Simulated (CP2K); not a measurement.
# AM1 run of Si2H6S (SMILES [SiH3]S[SiH3])

Aim: the energy difference between two shapes of Si2H6S at AM1, from 2 runs. 

The calculation is run with CP2K 2026.2.

3 further runs of the same task are left out: 3 set aside as unsound or not needed.

### Step 1. The system as given

Si2H6S has 9 atoms, charge 0, and is taken as a singlet. SMILES: `[SiH3]S[SiH3]`. Geometry: relaxed at GFN2-xTB.

Bond lengths: Si1–S2 2.145 Å, S2–Si3 2.146 Å, Si1–H4 1.458 Å, Si1–H5 1.452 Å, Si1–H6 1.458 Å, Si3–H7 1.452 Å, Si3–H8 1.458 Å, Si3–H9 1.458 Å. Some angles: Si1–S2–Si3 104.0°, S2–Si1–H4 108.6°, S2–Si1–H5 103.1°, S2–Si1–H6 108.4°, S2–Si3–H7 103.1°, S2–Si3–H8 108.6°, S2–Si3–H9 108.3°, H4–Si1–H5 113.0°, H4–Si1–H6 110.4°, H5–Si1–H6 113.0°.

### Step 2. Energy and forces at AM1

Contents of molecule.pdb:

```
HETATM    1 Si   MOL A   1      -0.802   1.134  -0.963  1.00  0.00          SI
HETATM    2 S    MOL A   1       1.163   0.380  -0.549  1.00  0.00           S
HETATM    3 Si   MOL A   1       0.836  -1.124   0.946  1.00  0.00          SI
HETATM    4 H    MOL A   1      -1.630   0.034  -1.442  1.00  0.00           H
HETATM    5 H    MOL A   1      -0.560   2.145  -1.976  1.00  0.00           H
HETATM    6 H    MOL A   1      -1.352   1.684   0.270  1.00  0.00           H
HETATM    7 H    MOL A   1       2.174  -1.623   1.209  1.00  0.00           H
HETATM    8 H    MOL A   1      -0.055  -2.139   0.397  1.00  0.00           H
HETATM    9 H    MOL A   1       0.226  -0.490   2.109  1.00  0.00           H
END
```

Contents of gas.inp:

```
&GLOBAL
   PROJECT gas
   RUN_TYPE ENERGY_FORCE
   PRINT_LEVEL MEDIUM
&END GLOBAL

&FORCE_EVAL
   METHOD Quickstep
   &DFT
      &QS
         METHOD AM1
         EPS_DEFAULT 1.0E-10
         &SE
            &COULOMB
               CUTOFF [angstrom] 50
               RC_RANGE [angstrom] 0
            &END COULOMB
            &EXCHANGE
               CUTOFF [angstrom] 50
               RC_RANGE [angstrom] 0
            &END EXCHANGE
         &END SE
      &END QS
      &POISSON
         PERIODIC NONE
         POISSON_SOLVER ANALYTIC
      &END POISSON
      &SCF
         SCF_GUESS ATOMIC
         EPS_SCF 1.0E-07
         MAX_SCF 80
         ADDED_MOS 2
         &DIAGONALIZATION
            ALGORITHM STANDARD
         &END DIAGONALIZATION
         &MIXING
            METHOD DIRECT_P_MIXING
            ALPHA 0.4
         &END MIXING
      &END SCF
      &PRINT
         &MOMENTS
            PERIODIC F
            REFERENCE COM
            MAX_MOMENT 1
         &END MOMENTS
         &MO ON
            ENERGIES T
            OCCUPATION_NUMBERS T
            NDIGITS 6
            &EACH
               QS_SCF 0
            &END EACH
            ADD_LAST NUMERIC
         &END MO
         &HIRSHFELD OFF
         &END HIRSHFELD
      &END PRINT
   &END DFT
   &SUBSYS
      &CELL
         ABC 13.8 14.3 14.1
         PERIODIC NONE
      &END CELL
      &TOPOLOGY
         COORD_FILE_NAME molecule.pdb
         COORD_FILE_FORMAT PDB
         CONN_FILE_FORMAT OFF
         &CENTER_COORDINATES
         &END CENTER_COORDINATES
      &END TOPOLOGY
   &END SUBSYS
   &PRINT
      &FORCES ON
      &END FORCES
   &END PRINT
&END FORCE_EVAL
```

Command:

```bash
$ OMP_NUM_THREADS=1 cp2k.psmp -i gas.inp -o gas.out
```

The log of the run:

```text
CP2K| version string:                                       CP2K version 2026.2
[...]
 GLOBAL| Method name                                                        CP2K
[...]
 GLOBAL| Run type                                                   ENERGY_FORCE
[...]
                             - Atoms:                                          9
[...]
                             - Spherical basis functions:                     18
[...]
 Number of electrons:                                                         20
[...]
     1 P_Mix/Diag. 0.40E+00    0.0     0.76279222       -13.1627011381 -1.32E+01
[...]
    21 DIIS/Diag.  0.56E-07    0.0     0.00000007       -16.3062978883 -2.49E-14
  *** SCF run converged in    21 steps ***
  Core-core repulsion energy [eV]:                            839.84636549580136
  Core Hamiltonian energy [eV]:                              -657.57459897133890
  Two-electron integral energy [eV]:                        -1251.97739528681768
  Electronic energy [eV]:                                   -1283.56329661474774
  Total energy [eV]:                                         -443.71693111894638
  Atomic reference energy [eV]:                               443.95022334601663
  Heat of formation [kcal/mol]:                                 5.37984698740870
[...]
 SE_DIPOLE| Moment [Debye]          2.05959754       0.68097896      -0.96628109
 SE_DIPOLE| Derivative [a.u.]       0.00000000       0.00000000       0.00000000
 ENERGY| Total FORCE_EVAL ( QS ) energy [hartree]            -16.306297888339046
 FORCES| Atomic forces [hartree/bohr]
 FORCES|   Atom     x               y               z               |f|
 FORCES|      1 -2.30783329E-02  7.27057529E-03 -3.20361944E-03   2.44076605E-02
 FORCES|      2  3.76479863E-02  1.21330349E-02 -1.77703897E-02   4.33632120E-02
 FORCES|      3 -5.71979760E-03 -1.65020147E-02  1.70391819E-02   2.44001290E-02
 FORCES|      4 -3.74188294E-03  1.05205140E-03 -1.41336794E-03   4.13595322E-03
 FORCES|      5 -2.94141377E-03  3.61744837E-03 -3.03423158E-03   5.56276990E-03
 FORCES|      6 -3.66172316E-03  2.04682166E-03 -4.16421987E-04   4.21557857E-03
 FORCES|      7  2.24092342E-03 -3.75594760E-03  3.19166533E-03   5.41438895E-03
 FORCES|      8 -4.46139546E-04 -3.34437636E-03  2.32943424E-03   4.10001922E-03
 FORCES|      9 -2.99619793E-04 -2.51759292E-03  3.27774917E-03   4.14387328E-03
 FORCES| Sum     6.93889390E-17 -1.73472348E-16 -3.19189120E-16
 FORCES| Total atomic force                                       3.69850205E-16
[...]
```

Wall time 1.2 s (1 thread of Intel Xeon Platinum 8375C at 2.90GHz (Ice Lake), shared host); peak memory 0.18 GiB.

### Step 3. The distorted shape, same level

Contents of molecule.pdb:

```
HETATM    1 Si   MOL A   1      -0.744   0.985  -0.999  1.00  0.00          SI
HETATM    2 S    MOL A   1       1.032   0.318  -0.534  1.00  0.00           S
HETATM    3 Si   MOL A   1       0.778  -1.074   0.970  1.00  0.00          SI
HETATM    4 H    MOL A   1      -1.730  -0.006  -1.377  1.00  0.00           H
HETATM    5 H    MOL A   1      -0.666   2.096  -1.905  1.00  0.00           H
HETATM    6 H    MOL A   1      -1.348   1.774   0.377  1.00  0.00           H
HETATM    7 H    MOL A   1       2.281  -1.562   1.242  1.00  0.00           H
HETATM    8 H    MOL A   1      -0.077  -2.140   0.280  1.00  0.00           H
HETATM    9 H    MOL A   1       0.380  -0.552   2.123  1.00  0.00           H
END
```

Contents of molecule.inp:

```
&global
  project_name molecule
  run_type ENERGY_FORCE
  print_level MEDIUM
&end

&force_eval
  method QS
  &dft
    &qs
      method AM1
      eps_default 1.0E-10
      &se
        &coulomb
          cutoff [angstrom] 50
          rc_range [angstrom] 0
        &end
        &exchange
          cutoff [angstrom] 50
          rc_range [angstrom] 0
        &end
      &end
    &end
    &poisson
      periodic NONE
      poisson_solver ANALYTIC
    &end
    &scf
      scf_guess ATOMIC
      eps_scf 1.0E-07
      max_scf 80
      added_mos 2
      &diagonalization
        algorithm STANDARD
      &end
      &mixing
        method DIRECT_P_MIXING
        alpha 0.4
      &end
    &end
    &print
      &moments
        periodic F
        reference COM
        max_moment 1
      &end
      &mo ON
        energies T
        occupation_numbers T
        ndigits 6
        &each
          qs_scf 0
        &end
        add_last NUMERIC
      &end
      &hirshfeld OFF
      &end
    &end
  &end
  &subsys
    &cell
      abc 14 14.2 14
      periodic NONE
    &end
    &topology
      coord_file_name molecule.pdb
      coord_file_format PDB
      conn_file_format OFF
      &center_coordinates
      &end
    &end
  &end
  &print
    &forces ON
    &end
  &end
&end
```

Command:

```bash
$ OMP_NUM_THREADS=1 cp2k.psmp -i molecule.inp -o molecule.out
```

The log of the run:

```text
CP2K| version string:                                       CP2K version 2026.2
[...]
 GLOBAL| Method name                                                        CP2K
[...]
 GLOBAL| Run type                                                   ENERGY_FORCE
[...]
                             - Atoms:                                          9
[...]
                             - Spherical basis functions:                     18
[...]
 Number of electrons:                                                         20
[...]
     1 P_Mix/Diag. 0.40E+00    0.0     0.79827333       -13.1395122931 -1.31E+01
[...]
    23 DIIS/Diag.  0.65E-07    0.0     0.00000009       -16.2519588172 -1.53E-13
  *** SCF run converged in    23 steps ***
  Core-core repulsion energy [eV]:                            855.84744096504926
  Core Hamiltonian energy [eV]:                              -658.71600821002721
  Two-electron integral energy [eV]:                        -1278.73944510318620
  Electronic energy [eV]:                                   -1298.08573076162043
  Total energy [eV]:                                         -442.23828979657105
  Atomic reference energy [eV]:                               443.95022334601663
  Heat of formation [kcal/mol]:                                39.47812862986692
[...]
 SE_DIPOLE| Moment [Debye]          1.37884273       0.98684507      -1.01505563
 SE_DIPOLE| Derivative [a.u.]       0.00000000       0.00000000       0.00000000
 ENERGY| Total FORCE_EVAL ( QS ) energy [hartree]            -16.251958817229315
 FORCES| Atomic forces [hartree/bohr]
 FORCES|   Atom     x               y               z               |f|
 FORCES|      1 -7.53432401E-02  4.63306726E-02  3.96394454E-02   9.69248197E-02
 FORCES|      2  7.41365002E-02  1.29975191E-02 -2.35626556E-02   7.88692266E-02
 FORCES|      3  3.91467675E-02 -7.39442910E-02 -2.17165116E-02   8.64397736E-02
 FORCES|      4 -5.80575337E-03 -2.10091445E-03 -2.87328049E-03   6.81001869E-03
 FORCES|      5  6.16957345E-04  6.42935229E-03 -1.09021152E-02   1.26717529E-02
 FORCES|      6  1.38614906E-02 -2.45967685E-02 -4.08551655E-02   4.96617206E-02
 FORCES|      7 -3.46564271E-02  7.35488498E-03 -7.50042579E-03   3.62135149E-02
 FORCES|      8  1.08636367E-02  9.72177451E-03  1.74982467E-02   2.27754284E-02
 FORCES|      9 -2.28199318E-02  1.78077705E-02  5.02724620E-02   5.80102268E-02
 FORCES| Sum     5.06539255E-16  1.11022302E-16 -8.32667268E-17
 FORCES| Total atomic force                                       5.25205975E-16
[...]
```

It took 1.3 s on 1 thread of Intel Xeon Platinum 8375C at 2.90GHz (Ice Lake), shared host; peak memory 0.18 GiB.

### Step 4. Summary of results

Level: AM1.

| quantity | value |
| --- | --- |
| first shape: total energy | -16.30630 Eh |
| first shape: dipole moment | 2.37 D |
| first shape: HOMO energy | -9.69 eV |
| first shape: LUMO energy | -1.75 eV |
| first shape: HOMO–LUMO gap | 7.93 eV |
| first shape: heat of formation at this unrelaxed shape | 5.4 kcal/mol |
| first shape: largest force on an atom | 2.230 eV/Å |
| distorted shape: total energy | -16.25196 Eh |
| distorted shape: dipole moment | 1.98 D |
| distorted shape: HOMO energy | -9.71 eV |
| distorted shape: LUMO energy | -2.04 eV |
| distorted shape: HOMO–LUMO gap | 7.67 eV |
| distorted shape: heat of formation at this unrelaxed shape | 39.5 kcal/mol |
| distorted shape: largest force on an atom | 4.984 eV/Å |
| energy change with the atoms displaced | 1.479 eV |

With the atoms displaced the energy rises by 1.48 eV (34 kcal/mol). The first shape isn't relaxed at this level, so the change isn't measured from a minimum. The largest force (first shape) is 2.23 eV/Å: the shape isn't a stationary point for this species at this level.
